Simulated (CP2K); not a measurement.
**CH4BO (SMILES [BH]OC): U-revPBE-D3(BJ)/TZV2P-MOLOPT-PBE-GTH (core potential)**

Aim: the energy change on altering one bond length of CH4BO at U-revPBE-D3(BJ)/TZV2P-MOLOPT-PBE-GTH (core potential), from 2 runs. 

The results are computed with CP2K 2026.2.

1 further run of the same task is left out (set aside as unsound or not needed).

**1. Starting point**

CH4BO: 7 atoms, total charge 0, spin state doublet. SMILES: `[BH]OC`. The shape is that of a PBE0-D4/def2-TZVP optimisation. This is one conformer, not always the lowest.

Bond lengths: B1–O2 1.320 Å, O2–C3 1.426 Å, B1–H4 1.207 Å, C3–H5 1.093 Å, C3–H6 1.090 Å, C3–H7 1.090 Å. Angles: B1–O2–C3 124.1°, O2–B1–H4 124.7°, O2–C3–H5 110.9°, O2–C3–H6 108.4°, O2–C3–H7 108.4°, H5–C3–H6 109.9°, H5–C3–H7 109.9°, H6–C3–H7 109.2°.

**2. A single-point energy at U-revPBE-D3(BJ)/TZV2P-MOLOPT-PBE-GTH (core potential)**

mol.inp reads:

```
&GLOBAL
    PROJECT_NAME mol
    RUN_TYPE ENERGY
    PRINT_LEVEL MEDIUM
&END GLOBAL

&FORCE_EVAL
    METHOD Quickstep
    &DFT
        BASIS_SET_FILE_NAME BASIS_MOLOPT_UZH
        POTENTIAL_FILE_NAME POTENTIAL_UZH
        CHARGE 0
        MULTIPLICITY 2
        UKS T
        ! Quickstep
        &QS
            METHOD GPW
            EPS_DEFAULT 1.0E-10
        &END QS
        ! plane-wave cutoff in Ry
        &MGRID
            CUTOFF 400
            REL_CUTOFF 50
            NGRIDS 4
        &END MGRID
        &POISSON
            PERIODIC NONE
            POISSON_SOLVER MULTIPOLE
        &END POISSON
        ! SCF settings
        &SCF
            SCF_GUESS ATOMIC
            EPS_SCF 1.0E-05
            MAX_SCF 40
            &OT ON
                MINIMIZER DIIS
                PRECONDITIONER FULL_ALL
            &END OT
            &OUTER_SCF
                EPS_SCF 1.0E-05
                MAX_SCF 2
            &END OUTER_SCF
        &END SCF
        ! exchange and correlation
        &XC
            &XC_FUNCTIONAL
                &PBE
                    PARAMETRIZATION REVPBE
                &END PBE
            &END XC_FUNCTIONAL
            &VDW_POTENTIAL
                POTENTIAL_TYPE PAIR_POTENTIAL
                &PAIR_POTENTIAL
                    TYPE DFTD3(BJ)
                    PARAMETER_FILE_NAME dftd3.dat
                    REFERENCE_FUNCTIONAL revPBE
                    R_CUTOFF 15
                &END PAIR_POTENTIAL
            &END VDW_POTENTIAL
        &END XC
        ! extra output
        &PRINT
            &MOMENTS
                PERIODIC F
                REFERENCE COM
                MAX_MOMENT 1
            &END MOMENTS
            &MO_CUBES
                NLUMO 2
                NHOMO -1
                WRITE_CUBE F
            &END MO_CUBES
            &HIRSHFELD OFF
            &END HIRSHFELD
        &END PRINT
    &END DFT
    ! structure
    &SUBSYS
        &CELL
            ABC [angstrom] 10.3 9.1 9.3
            PERIODIC NONE
        &END CELL
        &COORD
            B      3.825200     3.507500     4.546750
            O      4.872400     3.826100     5.284150
            C      5.787000     4.871800     4.963550
            H      3.516300     4.059000     3.518050
            H      5.502600     5.367200     4.032050
            H      5.787800     5.592500     5.781950
            H      6.783700     4.440400     4.865250
        &END COORD
        &KIND B
            BASIS_SET TZV2P-MOLOPT-PBE-GTH-q3
            POTENTIAL GTH-PBE-q3
        &END KIND
        &KIND O
            BASIS_SET TZV2P-MOLOPT-PBE-GTH-q6
            POTENTIAL GTH-PBE-q6
        &END KIND
        &KIND C
            BASIS_SET TZV2P-MOLOPT-PBE-GTH-q4
            POTENTIAL GTH-PBE-q4
        &END KIND
        &KIND H
            BASIS_SET TZV2P-MOLOPT-PBE-GTH-q1
            POTENTIAL GTH-PBE-q1
        &END KIND
    &END SUBSYS
&END FORCE_EVAL
```

On the command line:

```bash
$ OMP_NUM_THREADS=1 cp2k.psmp mol.inp > mol.out
```

Output:

```text
CP2K| version string:                                       CP2K version 2026.2
[...]
 GLOBAL| Method name                                                        CP2K
[...]
 GLOBAL| Run type                                                         ENERGY
[...]
 DFT| Spin unrestricted (spin-polarized) Kohn-Sham calculation               UKS
 DFT| Multiplicity                                                             2
[...]
 DFT| Charge                                                                   0
[...]
 FUNCTIONAL| PBE:
[...]
 QS| Method:                                                                 GPW
[...]
 QS| Density cutoff [a.u.]:                                                200.0
[...]
 QS| Relative density cutoff [a.u.]:                                        25.0
[...]
                             - Atoms:                                          7
[...]
                             - Spherical basis functions:                    143
[...]
 Number of electrons:                                                          9
[...]
     1 OT DIIS     0.15E+00    1.6     0.08137718       -25.0215360576 -2.50E+01
[...]
    28 OT DIIS     0.15E+00    1.7     0.00000941       -26.9033358833 -2.26E-07
  *** SCF run converged in    28 steps ***
[...]
  Overlap energy of the core charge distribution:               0.00000414366713
  Self energy of the core charge distribution:                -66.55299937136530
  Core Hamiltonian energy:                                     20.13354211310056
  Hartree energy:                                              27.29364570755080
  Exchange-correlation energy:                                 -7.76871318669955
  Dispersion energy:                                           -0.00881528956827
  Total energy:                                               -26.90333588331463
[...]
                     Mulliken Population Analysis
 #  Atom  Element  Kind  Atomic population (alpha,beta) Net charge  Spin moment
       1     B        1         1.872493     0.956574     0.170933     0.915918
       2     O        2         3.212602     3.229011    -0.441613    -0.016408
       3     C        3         1.866260     1.808823     0.324916     0.057437
       4     H        4         0.551989     0.492972    -0.044961     0.059018
       5     H        4         0.518525     0.526372    -0.044897    -0.007847
       6     H        4         0.489107     0.493165     0.017728    -0.004058
       7     H        4         0.489024     0.493083     0.017893    -0.004059
 # Total charge and spin        9.000000     8.000000    -0.000000     1.000000
[...]
  Dipole moment [Debye]
    X=  0.1605586E+01 Y=  0.1700477E+01 Z= -0.3838488E+00  Total=      2.3699931
[...]
 WARNING : did not converge in ot_eigensolver
 number of iterations          299  exceeded maximum
 current gradient / target gradient   2.9365762941230099E-004  /    1.0000000000000001E-005
[...]
 WARNING : did not converge in ot_eigensolver
 number of iterations          299  exceeded maximum
 current gradient / target gradient   7.9432134316703411E-005  /    1.0000000000000001E-005
[...]
 HOMO - LUMO gap [eV] :    6.553696
 ENERGY| Total FORCE_EVAL ( QS ) energy [hartree]            -26.903335883314632
[...]
```

Run time: 51 s. Hardware: 1 thread of Arm Neoverse V2, shared host; peak memory 0.96 GiB.

**3. The distorted shape**

molecule.xyz reads:

```xyz
7

B     -1.469133    -0.960978    -0.158152
O     -0.421933    -0.642378     0.579248
C      0.492667     0.403322     0.258648
H     -1.778033    -0.409478    -1.186852
H      0.208267     0.898722    -0.672852
H      0.493467     1.124022     1.077048
H      1.638900    -0.092800     0.145600
```

qs.inp reads:

```
&FORCE_EVAL
  METHOD QS
  &DFT
    BASIS_SET_FILE_NAME BASIS_MOLOPT_UZH
    POTENTIAL_FILE_NAME POTENTIAL_UZH
    CHARGE 0
    MULTIPLICITY 2
    UKS T
    &QS
      METHOD GPW
      EPS_DEFAULT 1.0E-10
    &END
    &MGRID
      CUTOFF 400
      REL_CUTOFF 50
      NGRIDS 4
    &END
    &POISSON
      PERIODIC NONE
      POISSON_SOLVER MULTIPOLE
    &END
    &SCF
      SCF_GUESS ATOMIC
      EPS_SCF 1.0E-05
      MAX_SCF 40
      &OT ON
        MINIMIZER DIIS
        PRECONDITIONER FULL_ALL
      &END
      &OUTER_SCF
        EPS_SCF 1.0E-05
        MAX_SCF 2
      &END
    &END
    &XC
      &XC_FUNCTIONAL
        &PBE
          PARAMETRIZATION REVPBE
        &END
      &END
      &VDW_POTENTIAL
        POTENTIAL_TYPE PAIR_POTENTIAL
        &PAIR_POTENTIAL
          TYPE DFTD3(BJ)
          PARAMETER_FILE_NAME dftd3.dat
          REFERENCE_FUNCTIONAL revPBE
          R_CUTOFF 15
        &END
      &END
    &END
    &PRINT
      &MOMENTS
        PERIODIC F
        REFERENCE COM
        MAX_MOMENT 1
      &END
      &MO_CUBES
        NLUMO 2
        NHOMO -1
        WRITE_CUBE F
      &END
      &HIRSHFELD OFF
      &END
    &END
  &END
  &SUBSYS
    &CELL
      ABC [angstrom] 10.4 9.1 9.3
      PERIODIC NONE
    &END
    &TOPOLOGY
      COORD_FILE_NAME molecule.xyz
      COORD_FILE_FORMAT XYZ
      &CENTER_COORDINATES
      &END
    &END
    &KIND B
      BASIS_SET TZV2P-MOLOPT-PBE-GTH-q3
      POTENTIAL GTH-PBE-q3
    &END
    &KIND O
      BASIS_SET TZV2P-MOLOPT-PBE-GTH-q6
      POTENTIAL GTH-PBE-q6
    &END
    &KIND C
      BASIS_SET TZV2P-MOLOPT-PBE-GTH-q4
      POTENTIAL GTH-PBE-q4
    &END
    &KIND H
      BASIS_SET TZV2P-MOLOPT-PBE-GTH-q1
      POTENTIAL GTH-PBE-q1
    &END
  &END
&END

&GLOBAL
  PROJECT_NAME qs
  RUN_TYPE ENERGY
  PRINT_LEVEL MEDIUM
&END
```

On the command line:

```bash
$ OMP_NUM_THREADS=1 cp2k.psmp qs.inp > qs.out
```

Output:

```text
CP2K| version string:                                       CP2K version 2026.2
[...]
 GLOBAL| Method name                                                        CP2K
[...]
 GLOBAL| Run type                                                         ENERGY
[...]
 DFT| Spin unrestricted (spin-polarized) Kohn-Sham calculation               UKS
 DFT| Multiplicity                                                             2
[...]
 DFT| Charge                                                                   0
[...]
 FUNCTIONAL| PBE:
[...]
 QS| Method:                                                                 GPW
[...]
 QS| Density cutoff [a.u.]:                                                200.0
[...]
 QS| Relative density cutoff [a.u.]:                                        25.0
[...]
                             - Atoms:                                          7
[...]
                             - Spherical basis functions:                    143
[...]
 Number of electrons:                                                          9
[...]
     1 OT DIIS     0.15E+00    1.5     0.08559643       -24.9701323551 -2.50E+01
[...]
    30 OT DIIS     0.15E+00    1.7     0.00000713       -26.8924330619 -1.99E-07
  *** SCF run converged in    30 steps ***
[...]
  Overlap energy of the core charge distribution:               0.00000382924930
  Self energy of the core charge distribution:                -66.55299937136530
  Core Hamiltonian energy:                                     19.98851860380007
  Hartree energy:                                              27.39939271996096
  Exchange-correlation energy:                                 -7.71859004466126
  Dispersion energy:                                           -0.00875879885337
  Total energy:                                               -26.89243306186961
[...]
                     Mulliken Population Analysis
 #  Atom  Element  Kind  Atomic population (alpha,beta) Net charge  Spin moment
       1     B        1         1.875114     0.959201     0.165685     0.915914
       2     O        2         3.218796     3.234336    -0.453132    -0.015540
       3     C        3         1.847962     1.790452     0.361586     0.057510
       4     H        4         0.551905     0.493206    -0.045111     0.058698
       5     H        4         0.513859     0.521602    -0.035461    -0.007743
       6     H        4         0.484592     0.488355     0.027053    -0.003763
       7     H        4         0.507772     0.512848    -0.020620    -0.005076
 # Total charge and spin        9.000000     8.000000    -0.000000     1.000000
[...]
  Dipole moment [Debye]
    X=  0.1467991E+01 Y=  0.1693777E+01 Z= -0.3794719E+00  Total=      2.2732962
[...]
 WARNING : did not converge in ot_eigensolver
 number of iterations          299  exceeded maximum
 current gradient / target gradient   2.6495497520971688E-004  /    1.0000000000000001E-005
[...]
 WARNING : did not converge in ot_eigensolver
 number of iterations          299  exceeded maximum
 current gradient / target gradient   1.4801632365686959E-004  /    1.0000000000000001E-005
[...]
 HOMO - LUMO gap [eV] :    6.415569
 ENERGY| Total FORCE_EVAL ( QS ) energy [hartree]            -26.892433061869610
[...]
```

Run time: 54 s. Hardware: 1 thread of Arm Neoverse V2, shared host; peak memory 0.96 GiB.

**4. Summary of results**

Level: U-revPBE-D3(BJ)/TZV2P-MOLOPT-PBE-GTH (core potential).

| quantity | value |
| --- | --- |
| first shape: total energy | -26.90334 Eh |
| first shape: dipole moment | 2.37 D |
| first shape: HOMO energy (highest over α and β) | -4.26 eV |
| first shape: LUMO energy (lowest over α and β) | -1.47 eV |
| first shape: dispersion energy | -23.14 kJ/mol |
| first shape: ⟨S²⟩ | 0.754 |
| distorted shape: total energy | -26.89243 Eh |
| distorted shape: dipole moment | 2.27 D |
| distorted shape: HOMO energy (highest over α and β) | -4.30 eV |
| distorted shape: LUMO energy (lowest over α and β) | -1.50 eV |
| distorted shape: dispersion energy | -23.00 kJ/mol |
| distorted shape: ⟨S²⟩ | 0.754 |
| energy change with the C3–H7 bond stretched from 1.090 to 1.254 Å | 0.297 eV |

What this shows: With the C3–H7 bond stretched from 1.090 to 1.254 Å the energy rises by 0.30 eV (6.8 kcal/mol). The first shape isn't relaxed at this level, so the change isn't measured from a minimum.
